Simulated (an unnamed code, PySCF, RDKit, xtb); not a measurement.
# Solving C4H8F+, step by step

Task: start from the formula C4H8F+ (charge +1), draw up candidate structures, narrow them down in stages, and characterise the one that lies lowest at 298.15 K.

The funnel: GFN2-xTB relaxations, single points with a density functional, relaxations at BLYP-D3(BJ)/def2-SVP, harmonic vibrations, and a last energy at a higher level. All values are calculated.

6 further runs of the same task are left out: 6 set aside as unsound or not needed.

## Step 1: Drawing up candidates

All bonding patterns within simple valence rules are listed by program: one Lewis structure each, at most two rings and one unusual centre or charged pair. O–O, O–halogen and N–halogen bonds and N–N–N chains are not drawn. That gives 12 candidates.

| label | SMILES | spin |
| --- | --- | --- |
| c107 | CCC[CH+]F | singlet |
| c154 | C[CH+]CCF | singlet |
| c283 | [CH2+]C(C)(C)F | singlet |
| c364 | [CH2+]C[C@H](C)F | singlet |
| c391 | C[CH+][C@H](C)F | singlet |
| c395 | [CH2+][C@H](F)CC | singlet |
| c756 | CC(C)[CH+]F | singlet |
| c790 | [CH2+][C@H](C)CF | singlet |
| c866 | CC[CH+]CF | singlet |
| c894 | [CH2+]CCCF | singlet |
| c905 | CC[C+](C)F | singlet |
| c947 | C[C+](C)CF | singlet |

Candidates are built by distance geometry, with a force field where one applies, in up to four conformers (letters a to d).

## Step 2: Search with GFN2-xTB

All 32 starts are relaxed the same way. One of them, c154a (enumerated, embedded by distance geometry and MMFF94), in full:

start.xyz reads:

```xyz
13
c154a
C     -1.242618    -1.061551     0.453692
C      0.194036    -0.709475     0.588766
C      1.222674    -1.737961     0.416207
C      1.507135    -2.102283    -1.003446
F      0.458862    -2.834672    -1.515745
H     -1.491397    -1.120675    -0.612853
H     -1.471867    -2.031004     0.921045
H     -1.909102    -0.296834     0.898126
H      0.431843     0.359410     0.502999
H      2.121354    -1.331488     0.877354
H      1.010308    -2.619045     1.031708
H      1.683995    -1.269906    -1.712679
H      2.415348    -2.773111    -1.063700
```

Run with:

```
$ xtb start.xyz --gfn 2 --opt --chrg 1
```

The log of the run, shortened:

```text
* xtb version 6.7.1
[...]
          :  # basis functions                  28          :
[...]
          :  # electrons                        30          :
[...]
          :  Hamiltonian                  GFN2-xTB          :
[...]
          :  net charge                          1          :
          :  unpaired electrons                  0          :
[...]
   *** convergence criteria satisfied after 11 iterations ***
[...]
   *** GEOMETRY OPTIMIZATION CONVERGED AFTER 23 ITERATIONS ***
[...]
   *** convergence criteria satisfied after 3 iterations ***
[...]
         ::                     SUMMARY                     ::
         :::::::::::::::::::::::::::::::::::::::::::::::::::::
         :: total energy             -16.865999347781 Eh    ::
         :: gradient norm              0.000392162464 Eh/a0 ::
         :: HOMO-LUMO gap              2.410757404686 eV    ::
         ::.................................................::
         :: SCC energy               -17.068126835001 Eh    ::
         :: -> isotropic ES            0.114141890924 Eh    ::
         :: -> anisotropic ES         -0.015905386542 Eh    ::
         :: -> anisotropic XC          0.007531477912 Eh    ::
         :: -> dispersion             -0.004962124018 Eh    ::
         :: repulsion energy           0.202127487220 Eh    ::
         :: add. restraining           0.000000000000 Eh    ::
         :: total charge               1.000000000000 e     ::
         :::::::::::::::::::::::::::::::::::::::::::::::::::::
[...]
        15        2.0000           -0.6414018             -17.4534 (HOMO)
        16                         -0.5528081             -15.0427 (LUMO)
[...]
          | TOTAL ENERGY              -16.865999347781 Eh   |
          | GRADIENT NORM               0.000392162464 Eh/α |
          | HOMO-LUMO GAP               2.410757404686 eV   |
           -------------------------------------------------
[...]
```

## Step 3: Distinct minima at GFN2-xTB

32 of the 32 relaxations converged; 12 ended on a minimum already found. 20 distinct structures remain:

| label | start | SMILES after | spin | energy (kcal/mol) | note |
| --- | --- | --- | --- | --- | --- |
| c947a | drawn | C[C+](C)CF | singlet | 0.0 |  |
| c283a | drawn | CC[C+](C)F | singlet | 3.6 | bonds changed |
| c905a | drawn | CC[C+](C)F | singlet | 4.2 |  |
| c905b | drawn | CC[C+](C)F | singlet | 4.3 |  |
| c790b | drawn | C[CH+]CCF | singlet | 12.9 | bonds changed |
| c154a | drawn | C[CH+]CCF | singlet | 13.1 |  |
| c894d | drawn | C1CC[F+]C1 | singlet | 13.1 | bonds changed |
| c894b | drawn | C[CH+]CCF | singlet | 14.8 | bonds changed |
| c756b | drawn | C[CH+][C@H](C)F | singlet | 15.9 | bonds changed |
| c756a | drawn | C[CH+][C@H](C)F | singlet | 16.4 | bonds changed |
| c364b | drawn | C[CH+][C@H](C)F | singlet | 16.5 | bonds changed |
| c866a | drawn | CC[CH+]CF | singlet | 17.1 |  |
| c866c | drawn | [F][CH2][CH]1[CH2][CH3]1 ‡ | singlet | 17.3 | bonds changed |
| c395a | drawn | CCC[CH+]F | singlet | 20.7 | bonds changed |
| c395c | drawn | CCC[CH+]F | singlet | 20.8 | bonds changed |
| c107b | drawn | CCC[CH+]F | singlet | 23.5 |  |
| c107c | drawn | CCC[CH+]F | singlet | 24.6 |  |
| c107a | drawn | CCC[CH+]F | singlet | 25.6 |  |
| c364c | drawn | [CH2+]C[C@H](C)F | singlet | 35.1 |  |
| c395b | drawn | [CH2+][C@H](F)CC | singlet | 39.1 |  |

‡ marks the bonded skeleton alone, with all bonds drawn single: no Lewis structure was assigned that passes a check against the bond lengths.

## Step 4: Screening with a density functional

A choice of the minima (the low ones first, few conformers of a pattern, up to a cap) and the lowest that fell apart get a single point at r2SCAN-D4/def2-SVP on the tight-binding geometry, and one at HF/STO-3G for comparison. The lowest singlets are also tried as triplets at the same geometry (label ending in t). Within 30 kcal/mol but not screened, among others: c905b, c894b, c364b, c107b, c107c, c107a. The first, c947a:

input.yaml reads:

```yaml
crystal:
  periodic: [false, false, false]
  atoms:
    - {symbol: C, position_ang: [-0.458312, -1.362639, -1.659210]}
    - {symbol: C, position_ang: [0.359013, -0.295335, -1.146393]}
    - {symbol: C, position_ang: [0.138334, 0.279122, 0.162114]}
    - {symbol: C, position_ang: [1.444788, 0.220618, -1.983447]}
    - {symbol: F, position_ang: [1.526942, -0.412770, -3.177020]}
    - {symbol: H, position_ang: [-0.862910, -1.084519, -2.642818]}
    - {symbol: H, position_ang: [0.180134, -2.214023, -1.937181]}
    - {symbol: H, position_ang: [-1.251076, -1.681837, -0.988979]}
    - {symbol: H, position_ang: [-0.882177, 0.678362, 0.220073]}
    - {symbol: H, position_ang: [0.849619, 1.054768, 0.434990]}
    - {symbol: H, position_ang: [0.132152, -0.510995, 0.922294]}
    - {symbol: H, position_ang: [1.313097, 1.299499, -2.179618]}
    - {symbol: H, position_ang: [2.420206, 0.118641, -1.476425]}
basis:
  gaussian: {orbitals: def2-SVP}
total_charge: 1
scf: {lower_state_search: "off"}
hamiltonian: {xc: r2scan, dispersion: d4}
magnetization: {spin_polarized: false, initial_magnetization: 0}
```

Run with:

```
$ dft run input.yaml --threads 2 --pin off --max-ram 4350MiB --events-out events.jsonl --progress --plain --runs-dir runs
```

The log of the run, shortened:

```text
Warning: RAYON_NUM_THREADS=2 ignored (pool sized by the plan → 2); use --threads N
Functional definition: r2SCAN
  name "r2SCAN"
[...]
1244 factors; their error is unknown
[...]
mean field -6977.80326568 eV, -256.4295402886 hartree, gradient 2.6e-6 eV, S^2 0.000000; 0 other end points of the search recorded, 0 dependent functions left out
reference -6977.80327457 eV, -256.4295406155 hartree; 20, 20 occupied and 90, 90 virtual orbitals, 1244 factors
Total energy: -6977.85086298 eV, -256.4312894572 hartree
Checks for a lower state left out: stability, starts, cluster_reference, orbital_swaps, neighbouring_geometries, increment
```

Run time: 2.1 s. Hardware: 2 threads of Intel Xeon at 2.70GHz, shared host.

Relative energies in kcal/mol, each column from its lowest structure that stays in one piece:

| label | SMILES | spin | GFN2-xTB | HF/STO-3G | r2SCAN-D4/def2-SVP |
| --- | --- | --- | --- | --- | --- |
| c283a | CC[C+](C)F | singlet | 3.6 | 26.7 | 0.0 |
| c905a | CC[C+](C)F | singlet | 4.2 | 25.9 | 0.2 |
| c947a | C[C+](C)CF | singlet | 0.0 | 44.0 | 6.2 |
| c894d | C1CC[F+]C1 | singlet | 13.1 | 0.0 | 18.3 |
| c756a | C[CH+][C@H](C)F | singlet | 16.4 | 60.9 | 18.8 |
| c790b | C[CH+]CCF | singlet | 12.9 | 55.3 | 19.0 |
| c154a | C[CH+]CCF | singlet | 13.1 | 54.8 | 19.1 |
| c756b | C[CH+][C@H](C)F | singlet | 15.9 | 64.6 | 20.5 |
| c395a | CCC[CH+]F | singlet | 20.7 | 58.4 | 20.8 |
| c395c | CCC[CH+]F | singlet | 20.8 | 58.9 | 21.6 |
| c866c | [F][CH2][CH]1[CH2][CH3]1 ‡ | singlet | 17.3 | 70.8 | 23.6 |
| c866a | CC[CH+]CF | singlet | 17.1 | 62.5 | 23.9 |
| c947at | C[C+](C)CF | triplet | – | – | 105.9 |
| c283at | CC[C+](C)F | triplet | – | – | 108.5 |

‡ marks the bonded skeleton alone, with all bonds drawn single: no Lewis structure was assigned that passes a check against the bond lengths.

## Step 5: Patterns that tight binding lost

Some ordinary bonding patterns rearranged or fell apart under GFN2-xTB. Their starts are relaxed at r2SCAN-D4/def2-SVP instead (label ending in r). The first, c756ar:

input.yaml reads:

```yaml
basis:
  gaussian:
    orbitals: def2-SVP
crystal:
  periodic: [false, false, false]
  atoms:
    - {symbol: C, position_ang: [-0.628563, -0.719713, 0.445046]}
    - {symbol: C, position_ang: [0.701693, -1.457212, 0.315469]}
    - {symbol: C, position_ang: [1.331647, -1.201092, -1.038370]}
    - {symbol: C, position_ang: [0.423008, -2.949155, 0.565241]}
    - {symbol: F, position_ang: [0.206333, -3.777777, -0.452148]}
    - {symbol: H, position_ang: [-1.379764, -0.948008, -0.326473]}
    - {symbol: H, position_ang: [-0.430178, 0.387687, 0.292484]}
    - {symbol: H, position_ang: [-1.106498, -0.845064, 1.423389]}
    - {symbol: H, position_ang: [1.355947, -1.170361, 1.113521]}
    - {symbol: H, position_ang: [1.550403, -0.157854, -1.133192]}
    - {symbol: H, position_ang: [2.272211, -1.795886, -1.066720]}
    - {symbol: H, position_ang: [0.711108, -1.565134, -1.873663]}
    - {symbol: H, position_ang: [0.120135, -3.322799, 1.531350]}
total_charge: 1
relax:
  f_tol: 0.01
hamiltonian:
  xc: {name: r2SCAN}
  dispersion: d4
scf:
  lower_state_search: off
```

Run with:

```
$ dft run input.yaml --threads 2 --pin off --max-ram 4350MiB --events-out events.jsonl --progress --plain --runs-dir runs
```

The log of the run, shortened:

```text
Warning: RAYON_NUM_THREADS=2 ignored (pool sized by the plan → 2); use --threads N
[...]
[... 2 set-up lines as earlier in the session ...]
[...]
1244 factors; their error is unknown
[...]
mean field -6976.70872517 eV, -256.3893166669 hartree, gradient 4.1e-6 eV, S^2 0.000000; 0 other end points of the search recorded, 0 dependent functions left out
[...]
reference -6976.70873393 eV, -256.3893169889 hartree; 20, 20 occupied and 90, 90 virtual orbitals, 1244 factors
[...]
Atom 9 at     1.620534    -0.136065    -1.172545 Å, force    -0.002639    -0.000026    -0.001001 eV/Å
Atom 10 at     2.386497    -1.742136    -1.174829 Å, force     0.001787     0.002544     0.000990 eV/Å
Atom 11 at     0.762750    -1.526895    -1.888701 Å, force     0.001600    -0.002588     0.000014 eV/Å
Atom 12 at     0.032269    -3.159910     1.554036 Å, force    -0.001018     0.001280    -0.001036 eV/Å
Dipole moment:    -0.044720     0.124807     0.483170 e Å
Checks for a lower state left out: stability, starts, cluster_reference, orbital_swaps, neighbouring_geometries, increment
```

Wall time 30 s (2 threads of Intel Xeon at 2.70GHz, shared host).

Energies at r2SCAN-D4/def2-SVP after that relaxation, from the lowest structure of the screen (which was not relaxed at this level):

| label | SMILES | spin | energy (kcal/mol) |
| --- | --- | --- | --- |
| c756ar | CC(C)[CH+]F | singlet | 16.7 |
| c894ar | [CH2][CH2][CH2][CH2][F] ‡ | singlet | 28.5 |

‡ marks the bonded skeleton alone, with all bonds drawn single: no Lewis structure was assigned that passes a check against the bond lengths.

(Continued in part 2 of 3.)
